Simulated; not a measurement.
Breaking the C1–N2 bond in CH5N (SMILES CN) (multiplicity 1 held, fragments rigid). Energies count from the point at 1.462 Å.
Geometry at that point (charge 0, multiplicity 1):
```xyz
7

C     -0.70006     0.06749     0.07139
N      0.73677    -0.04892    -0.17490
H     -1.23299    -0.63141    -0.57540
H     -1.03026     1.07211    -0.19788
H     -1.01405    -0.12459     1.10674
H      1.06624    -0.97835     0.05639
H      1.25404     0.59974     0.40611
```

Signs of static correlation in cc-pVDZ, with CASSCF(2,2), from runs.

| R (Å) | T1 of restricted CCSD | ⟨S²⟩ of UHF | largest double amplitude of restricted CCSD | weight of the CASSCF reference in MRCISD | CASSCF natural occupations |
|---|---|---|---|---|---|
| 1.170 | 0.006 | 0.000 | 0.028 | 0.911 | 1.99 0.01 |
| 1.316 | 0.006 | 0.000 | 0.034 | 0.910 | 1.99 0.01 |
| 1.462 | 0.006 | 0.000 | 0.035 | 0.909 | 1.98 0.02 |
| 1.609 | 0.007 | 0.000 | 0.045 | 0.908 | 1.97 0.03 |
| 1.755 | 0.009 | 0.000 | … | 0.907 | 1.95 0.05 |
| 1.974 | 0.012 | … | 0.072 | 0.906 | 1.90 0.10 |
| 2.194 | 0.018 | 0.681 | 0.165 | 0.906 | 1.80 0.20 |
| 2.559 | 0.032 | 0.933 | 0.349 | 0.907 | 1.56 0.44 |
| 2.925 | 0.043 | 0.991 | 0.515 | 0.907 | 1.33 0.67 |
| 3.364 | 0.044 | 1.009 | 0.655 | 0.908 | 1.17 0.83 |
| 3.949 | 0.037 | 1.014 | 0.759 | 0.908 | 1.06 0.94 |
| 4.680 | 0.032 | 1.015 | 0.817 | 0.908 | 1.02 0.98 |

Q: What belongs in the gaps?

A: 
- 1.755, largest double amplitude of restricted CCSD: 0.054
- 1.974, ⟨S²⟩ of UHF: 0.193

Doubts at one or more of the structures used: a restricted determinant that unrestricted orbitals would lower (R-CCSD(T)/cc-pVDZ); other coupled-cluster roots lie near (R-CCSD(T)/cc-pVDZ); a spin-contaminated determinant (U-CCSD(T)/cc-pVDZ); T1 above 0.05 (U-CCSD(T)/cc-pVDZ); the program's own flag: other amplitudes (U-CCSD(T)/cc-pVDZ).
